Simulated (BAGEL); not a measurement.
# singlet NCO+: a chain of runs

We compute a single-point energy (singlet NCO+, HF/def2-SVPD), then a single-point energy (doublet NCO, CASPT2(3,3)/def2-SVPD) of CNO. 

The calculation is run with BAGEL 1.2.2.

4 further runs of the same task are left out: 1 that didn't finish, 3 set aside as unsound or not needed.

## Step 1: The system as given

NCO+: 3 atoms, total charge +1, spin state singlet. SMILES of the parent species: `[N]=C=O`. The coordinates come from a PBE0-D4/def2-TZVP relaxation. That shape belongs to the parent species and isn't relaxed for this state.

Bond lengths: N1–C2 1.213 Å, C2–O3 1.156 Å. Angles: N1–C2–O3 180.0°.

## Step 2: The energy at HF/def2-SVPD (density fitting with qzvpp-jkfit) (run 1)

Contents of job.json:

```json
{ "bagel" : [

{
  "title" : "molecule",
  "basis" : "def2-svpd.json",
  "df_basis" : "qzvpp-jkfit",
  "angstrom" : true,
  "geometry" : [
    { "atom" : "N", "xyz" : [    0.958763,    0.418976,    0.573555 ] },
    { "atom" : "C", "xyz" : [   -0.015968,   -0.006967,   -0.009590 ] },
    { "atom" : "O", "xyz" : [   -0.944517,   -0.412766,   -0.565092 ] }
  ]
},
{ "title" : "hf", "charge" : 1 },
{ "title" : "print", "file" : "orbitals.molden", "orbitals" : true }

]}
```

The basis set def2-SVPD is read from a file made from the Basis Set Exchange's data (not shown).

On the command line:

```sh
$ BAGEL_NUM_THREADS=1 BAGEL job.json > job.out
```

Output:

```text
* using 1 threads per process

  ===============================================================
  ===============================================================

  *** Geometry ***

  { "atom" : "N", "xyz" : [      1.811799,      0.791750,      1.083862 ] },
  { "atom" : "C", "xyz" : [     -0.030175,     -0.013166,     -0.018122 ] },
  { "atom" : "O", "xyz" : [     -1.784878,     -0.780015,     -1.067869 ] },

  Number of auxiliary basis functions:      229

  Since a DF basis is specified, we compute 2- and 3-index integrals:
    o Being stored without compression. Storage requirement is 0.007 GB

  Number of basis functions:       63
  Number of electrons      :       21

    * METHOD: MOLECULE                             0.05

  *** RHF ***

  === Nuclear Repulsion ===
    52.8119040652

      * DIIS with orbital gradients will be used.

  === RHF iteration (def2-svpd.json) ===
      0       -166.33173474          0.02992294           0.01
      1       -166.33548805          0.03261311           0.01
      2       -166.50769285          0.00297176           0.01
      3       -166.51098001          0.00106387           0.01
      4       -166.51148697          0.00042271           0.01
      5       -166.51159382          0.00020769           0.01
      6       -166.51163122          0.00009290           0.01
      7       -166.51163864          0.00002916           0.01
      8       -166.51163934          0.00001035           0.01
      9       -166.51163937          0.00000542           0.01
     10       -166.51163938          0.00000152           0.01
     11       -166.51163938          0.00000042           0.01
     12       -166.51163938          0.00000013           0.01
     13       -166.51163938          0.00000006           0.01
     14       -166.51163938          0.00000004           0.01
     15       -166.51163938          0.00000002           0.01
     16       -166.51163938          0.00000001           0.01
    * SCF iteration converged.

    * Permanent dipole moment:
           (   -0.314475,    -0.137453,    -0.188126) a.u.

    * METHOD: HF                                   0.19

    * METHOD: PRINT                                0.01

  ===============================================================
```

It took 0.36 s on 1 thread of Arm Neoverse V1, shared host.

## Step 3: Doublet neutral NCO: the energy at CASPT2(3,3)/def2-SVPD (density fitting with qzvpp-jkfit) (run 2)

Contents of job.json:

```json
{ "bagel": [

{
  "title": "molecule",
  "basis": "def2-svpd.json",
  "df_basis": "qzvpp-jkfit",
  "angstrom": "true",
  "geometry": [
    { "atom": "N", "xyz": [       0.958763,       0.418976,       0.573555 ] },
    { "atom": "C", "xyz": [      -0.015968,      -0.006967,      -0.009590 ] },
    { "atom": "O", "xyz": [      -0.944517,      -0.412766,      -0.565092 ] }
  ]
},

{
  "title": "hf",
  "charge": 1
},

{
  "title": "casscf",
  "nstate": 1,
  "nact": 3,
  "nclosed": 9,
  "nspin": 1,
  "active": [4, 11, 18],
  "maxiter": 200,
  "natocc": "true"
},

{
  "title": "print",
  "file": "orbitals.molden",
  "orbitals": "true"
},

{
  "title": "smith",
  "method": "caspt2",
  "ms": "true",
  "xms": "true",
  "sssr": "true",
  "shift": 0.2,
  "ncore": 3
}

]}
```

The basis set def2-SVPD is read from a file made from the Basis Set Exchange's data (not shown).

On the command line:

```sh
$ BAGEL_NUM_THREADS=1 BAGEL job.json > job.out
```

Output:

```text
* using 1 threads per process

  ===============================================================
  ===============================================================

  *** Geometry ***

  { "atom" : "N", "xyz" : [      1.811799,      0.791750,      1.083862 ] },
  { "atom" : "C", "xyz" : [     -0.030175,     -0.013166,     -0.018122 ] },
  { "atom" : "O", "xyz" : [     -1.784878,     -0.780015,     -1.067869 ] },

  Number of auxiliary basis functions:      229

  Since a DF basis is specified, we compute 2- and 3-index integrals:
    o Being stored without compression. Storage requirement is 0.007 GB

  Number of basis functions:       63
  Number of electrons      :       21

    * METHOD: MOLECULE                             0.05

  *** RHF ***

  === Nuclear Repulsion ===
    52.8119040652

      * DIIS with orbital gradients will be used.

  === RHF iteration (def2-svpd.json) ===
      0       -166.33173474          0.02992294           0.01
      1       -166.33548805          0.03261311           0.01
      2       -166.50769285          0.00297176           0.01
      3       -166.51098001          0.00106387           0.01
      4       -166.51148697          0.00042271           0.01
      5       -166.51159382          0.00020769           0.01
      6       -166.51163122          0.00009290           0.01
      7       -166.51163864          0.00002916           0.01
      8       -166.51163934          0.00001035           0.01
      9       -166.51163937          0.00000542           0.01
     10       -166.51163938          0.00000152           0.01
     11       -166.51163938          0.00000042           0.01
     12       -166.51163938          0.00000013           0.01
     13       -166.51163938          0.00000006           0.01
     14       -166.51163938          0.00000004           0.01
     15       -166.51163938          0.00000002           0.01
     16       -166.51163938          0.00000001           0.01
    * SCF iteration converged.

    * Permanent dipole moment:
           (   -0.314475,    -0.137453,    -0.188126) a.u.

    * METHOD: HF                                   0.18

  ---------------------------
      CASSCF calculation
  ---------------------------

    ==== Active orbitals : =====
         Orbital 4
         Orbital 11
         Orbital 18
    ============================

    * nstate   :      1
    * nclosed  :      9
    * nact     :      3
    * nvirt    :     51
  === CASSCF iteration (def2-svpd.json) ===

    * Using the second-order algorithm

      0  0      -166.94533831     2.74e-02      0.00

      1  0      -166.99233002     1.69e-03      0.06

      2  0      -166.99345808     2.81e-04      0.06

      3  0      -167.00382268     8.32e-04      0.04

      4  0      -167.00619394     2.95e-04      0.06

      5  0      -167.00635348     7.02e-05      0.07

      6  0      -167.00635954     2.75e-05      0.07

      7  0      -167.00635969     1.06e-05      0.07

      8  0      -167.00635970     3.88e-06      0.07

      9  0      -167.00635970     1.39e-06      0.08

     10  0      -167.00635970     4.93e-07      0.07

     11  0      -167.00635970     1.75e-07      0.07

     12  0      -167.00635970     6.29e-08      0.06

     13  0      -167.00635970     2.36e-08      0.06

     14  0      -167.00635970     9.94e-09      0.06

    * Second-order optimization converged. *

     guess   0:   closed 1..                  open .1.

  === FCI iteration ===

      0  0      -166.99262709     7.07e-02      0.00
      1  0      -167.00635730     6.94e-04      0.00
      2  0      -167.00635969     3.04e-05      0.00
      3  0      -167.00635970     7.96e-10      0.00
      4  0 *    -167.00635970     1.07e-11      0.00

     * ci vector, state   0, <S^2> = 0.7500
       2a.     0.9979098421
       .a2     0.0645881229

    * METHOD: CASSCF                               0.92

    * METHOD: PRINT                                0.01

  === SMITH program ===

    * freezing 3 orbitals

    * Approximate memory requirement for SMITH calulation per MPI process:
      o Storage requirement for T-amplitude, lambda, and residual is 0.00 GB
      o Storage requirement for MO integrals is 0.00 GB
    * Calculating and saving rdm4f

    * Zeroth order energy : state  0       -2.5133495002

    * CASPT2 iteration is performed using redundant basis

      ---- iteration ----

        0    -0.40756352     0.01343178      0.03
        1    -0.41183027     0.00337776      0.03
        2    -0.41210759     0.00059041      0.03
        3    -0.41211904     0.00013313      0.03
        4    -0.41211952     0.00002501      0.03
        5    -0.41211954     0.00000697      0.03
        6    -0.41211954     0.00000139      0.03
        7    -0.41211954     0.00000040      0.03

      -------------------

    * CASPT2 energy : state  0     -167.4441410983
        w/o shift correction       -167.4184792394
        reference weight              0.8862818067

    * METHOD: SMITH                                0.28

  ===============================================================
```

Run time: 1.6 s. Hardware: 1 thread of Arm Neoverse V1, shared host.

## Step 4: Results

| quantity | value |
| --- | --- |
| run 1, HF/def2-SVPD: total energy | -166.51164 Eh |
| run 1, HF/def2-SVPD: HOMO energy | -23.40 eV |
| run 1, HF/def2-SVPD: LUMO energy | -11.79 eV |
| run 1, HF/def2-SVPD: HOMO–LUMO gap | 11.61 eV |
| doublet neutral NCO: total energy | -167.44414 Eh |
